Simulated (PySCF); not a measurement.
Gas-phase reaction: 3 (CH₃)₂SiF₂ ⇌ 2 CH₃SiF₃ + 2 H + CH₃SiH₃ + C₃H₄ (propyne)

Energies from PySCF, thermal terms from the rigid-rotor harmonic-oscillator model, ideal gas at 1 bar. † marks an energy on the PBE0/def2-TZVP geometry and frequencies; other levels use their own. 6-31G* has spherical d functions here. Open shells (unrestricted): H (multiplicity 2); the rest are closed-shell singlets. B3LYP is the form with VWN-RPA correlation. The harmonic model lacks anharmonicity and excited electronic states, which grow with temperature; levels with a mode under 35 cm⁻¹ are left out. Internal rotation in (CH₃)₂SiF₂, CH₃SiF₃, CH₃SiH₃ is treated as a harmonic vibration of one conformer, which makes the entropy rough.

```json
[
 {"level": "B3LYP/6-31G*", "ΔE electronic, kJ": "893", "ΔH°(298 K), kJ": "823", "ΔS°(298 K), J/K": "351", "ΔG°(1000 K), kJ": "465"},
 {"level": "B3LYP/def2-TZVP†", "ΔE electronic, kJ": "862", "ΔH°(298 K), kJ": "795", "ΔS°(298 K), J/K": "348", "ΔG°(1000 K), kJ": "441"},
 {"level": "HF/6-31G*", "ΔE electronic, kJ": "761", "ΔH°(298 K), kJ": "690", "ΔS°(298 K), J/K": "349", "ΔG°(1000 K), kJ": "334"},
 {"level": "M06-2X/def2-TZVP†", "ΔE electronic, kJ": "880", "ΔH°(298 K), kJ": "812", "ΔS°(298 K), J/K": "348", "ΔG°(1000 K), kJ": "459"},
 {"level": "PBE/def2-TZVP†", "ΔE electronic, kJ": "869", "ΔH°(298 K), kJ": "801", "ΔS°(298 K), J/K": "348", "ΔG°(1000 K), kJ": "448"},
 {"level": "PBE0/def2-SVP†", "ΔE electronic, kJ": "903", "ΔH°(298 K), kJ": "836", "ΔS°(298 K), J/K": "348", "ΔG°(1000 K), kJ": "482"},
 {"level": "PBE0/def2-TZVP", "ΔE electronic, kJ": "889", "ΔH°(298 K), kJ": "821", "ΔS°(298 K), J/K": "348", "ΔG°(1000 K), kJ": "468"},
 {"level": "r2SCAN/def2-TZVP†", "ΔE electronic, kJ": "897", "ΔH°(298 K), kJ": "830", "ΔS°(298 K), J/K": "348", "ΔG°(1000 K), kJ": "476"}
]
```
ΔH° is lowest at HF/6-31G* and highest at PBE0/def2-SVP†. No reference value is set beside these.
